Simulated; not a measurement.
Hexagonal BN, treated with G0W0@HSE06 (plane waves, hard PAW, contour deformation).

The cell has the measured lattice parameters. Conventional cell: a = 2.5040 Å, b = 2.5040 Å, c = 6.6612 Å, α = 90.00°, β = 90.00°, γ = 120.00°.

The quasiparticle gap at Γ at a fixed k mesh 3×3×2:

```
response cutoff           value (eV)
------------------------  ----------
200 eV, 427 empty bands        8.758
250 eV, 596 empty bands        8.838
300 eV, 784 empty bands        8.885
400 eV, 1207 empty bands       8.937
```

Q: Taking the value to converge with the response cutoff E as E^(−3/2), extrapolate from the last two rows.

A: With y = y∞ + c/w and weights w = 5196 and 8000 for the last two rows, y∞ = (w2 y2 − w1 y1)/(w2 − w1) = (8000 × 8.937 − 5196 × 8.885)/2804 = 9.033 eV, which lies 0.096 beyond the last row. Successive pairs of rows give 9.039, 9.034, 9.033. The limit also hangs on the law assumed, so its last digits aren't firm.

The other settings are not extrapolated, so this is the limit in one setting alone.

The smallest gap on this coarse mesh is 7.16 eV at the 400 eV response cutoff. Among the mesh's points it is indirect, from H (1/3, 1/3, 1/2) to Γ. The mesh leaves out M, near which the true conduction bottom of hexagonal BN lies, so Γ is not the real band edge.

Note: GW on a hybrid start was not checked against another program.
